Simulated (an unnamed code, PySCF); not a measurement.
Molecule: sum formula HSiOCl₂ (charge 0, doublet). It need not be the lowest isomer of its formula. SMILES: [O][SiH](Cl)Cl
Coordinates optimised at B3LYP-D3(BJ)/def2-TZVP (unnamed code):
```xyz
5

O     -0.1808     1.8145    -0.6965
Si    -0.0287     0.4936     0.2800
Cl     1.7025    -0.5267    -0.0707
Cl    -1.5925    -0.7998     0.0729
H     -0.0227     1.1224     1.6142
```
Charge 0, spin multiplicity 2.


Wanted: enthalpy of formation at 298 K (from the atomisation energy, B3LYP-D3(BJ)/def2-TZVP harmonic zero-point and thermal terms from PySCF, and the atoms' enthalpies of formation in the G2/97 table, which holds older values for B and Si; no spin-orbit terms, and no core term in the frozen-core levels), in kcal/mol. Valence correlation only, unless marked. UHF or UKS for open shells. No spin-orbit coupling. No relativistic terms. The coupled-cluster limit lacks core correlation, which all-electron functionals hold. CBS marks a two-point X^-3 extrapolation of the correlation energy; Hartree-Fock from the larger set (for Q and 5 zeta extrapolated as (X+1)exp(-9√X)).

```csv
level,program,enthalpy of formation at 298 K (kcal/mol),minus last row
BLYP-D3(BJ)/def2-TZVPD,unnamed code + dftd3,-84.3,6.4
r2SCAN/def2-TZVPD,unnamed code,-94.2,-3.5
B3LYP-D3(BJ)/def2-TZVPD,unnamed code + dftd3,-83.9,6.8
PBE0/def2-TZVPD,unnamed code,-84.2,6.5
CAM-B3LYP-D4/def2-TZVPD,unnamed code + dftd4,-85.2,5.5
MP2/cc-pV(Q+d)Z,unnamed code,-95.0,-4.3
"RI-MP2/CBS(cc-pV(T+d)Z,cc-pV(Q+d)Z)",unnamed code,-101.2,-10.5
SCS-MP2/STO-3G,unnamed code,-41.0,49.7
CCSD(T)/cc-pwCVTZ,unnamed code,-73.8,16.9
"CCSD(T)/CBS(cc-pV(Q+d)Z,cc-pV(5+d)Z)",unnamed code,-90.7,0.0
```
